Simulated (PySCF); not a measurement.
**[BNH4]− (SMILES [BH2-]N): UPBE0/STO-3G**

What is the energy change on altering one bond length of [BNH4]− at UPBE0/STO-3G? Input form: a Python script.

Program for the calculation: PySCF 2.14.0.

7 further runs of the same task are left out: 7 set aside as unsound or not needed.

## (1) The structure to begin with

The species is [BNH4]− (6 atoms), meant as a doublet with charge -1. As SMILES, `[BH2-]N`. The coordinates come from a GFN2-xTB relaxation.

Bond lengths: B1–N2 1.573 Å, B1–H3 1.274 Å, B1–H4 1.250 Å, N2–H5 1.029 Å, N2–H6 1.021 Å. Angles: B1–N2–H5 111.6°, B1–N2–H6 108.4°, N2–B1–H3 113.0°, N2–B1–H4 110.8°, H5–N2–H6 104.9°, H3–B1–H4 110.4°.

## (2) The energy at UPBE0/STO-3G

File run.py:

```python
from pyscf import gto, dft

mol = gto.M(
    atom=[
    ('B', (-0.409200, -0.684370, 0.181230)),
    ('N', (-0.175110, 0.868880, 0.098520)),
    ('H', (0.620240, -1.323070, 0.573900)),
    ('H', (-0.807710, -1.131940, -0.915350)),
    ('H', (0.296220, 1.134010, -0.776380)),
    ('H', (0.475560, 1.136490, 0.838070)),
],
    charge=-1,
    max_memory=1860,
    basis='sto-3g',
    spin=1,
    verbose=3,
)

mf = dft.UKS(mol, xc='pbe0')
mf.conv_tol = 1e-10
mf.grids.level = 5
mf.kernel()
if not mf.converged:
    mf = mf.newton().run(mf.mo_coeff, mf.mo_occ)

energy = mf.e_tot
print(f'total energy: {energy:.8f} hartree')
```

Command:

```console
OMP_NUM_THREADS=1 python run.py
```

Log:

```text
WARN: HOMO -0.0278480108767155 >= LUMO -0.0278480108767152

converged SCF energy = -80.6514443747466  <S^2> = 0.75230413  2S+1 = 2.0023028
total energy: -80.65144437 hartree
```

Run time: 3.6 s. Hardware: 1 thread of Arm Neoverse V1, shared host; peak memory 0.18 GiB.

## (3) The distorted shape, same level

File job.py:

```python
from pyscf import gto, dft

molecule = gto.M(
    atom='''
B     -0.170795    -0.616620     2.000324
N      0.271571     2.318598     1.844025
H      1.774564    -1.823588     2.742363
H     -1.526351    -2.139057    -1.729761
H      1.162255     2.819621     0.190704
H      1.501159     2.824307     3.241572
''',
    spin=1,
    basis='sto-3g',
    verbose=3,
    unit='bohr',
    charge=-1,
    max_memory=1860,
)

ks = dft.UKS(molecule, xc='pbe0')
ks.conv_tol = 1e-10
ks.grids.level = 5
ks.kernel()
if not ks.converged:
    ks = ks.newton().run(ks.mo_coeff, ks.mo_occ)

e_tot = ks.e_tot
print('E(%s) = %.9f' % ('PBE0', e_tot))
```

Command:

```console
OMP_NUM_THREADS=1 python job.py
```

Log:

```text
WARN: HOMO -0.0440123655241063 >= LUMO -0.0440123655241059

converged SCF energy = -80.5000640562605  <S^2> = 0.78288693  2S+1 = 2.0326209
E(PBE0) = -80.500064056
```

Wall time 5.4 s (1 thread of Arm Neoverse V1, shared host); peak memory 0.18 GiB.

## (4) Results

At UPBE0/STO-3G:

```
                                                         quantity         value
                                        first shape: total energy  -80.65144 Eh
                  first shape: HOMO energy (highest over α and β)       7.63 eV
                   first shape: LUMO energy (lowest over α and β)      13.83 eV
                                                first shape: ⟨S²⟩         0.752
                                    distorted shape: total energy  -80.50006 Eh
              distorted shape: HOMO energy (highest over α and β)       6.35 eV
               distorted shape: LUMO energy (lowest over α and β)      11.32 eV
                                            distorted shape: ⟨S²⟩         0.783
energy change with the B1–H4 bond stretched from 1.250 to 2.249 Å      4.119 eV
```

With the B1–H4 bond stretched from 1.250 to 2.249 Å the energy rises by 4.12 eV (95 kcal/mol). The first shape isn't relaxed at this level, so the change isn't measured from a minimum. The minimal basis adds a large error of its own. The HOMO (first shape) lies at positive energy, 7.63 eV; only total energies tell whether the electron is bound. Mulliken charges (distorted shape) run from -0.51 on N2 to +0.10 on H5. The HOMO (distorted shape) lies at positive energy, 6.35 eV; only total energies tell whether the electron is bound.
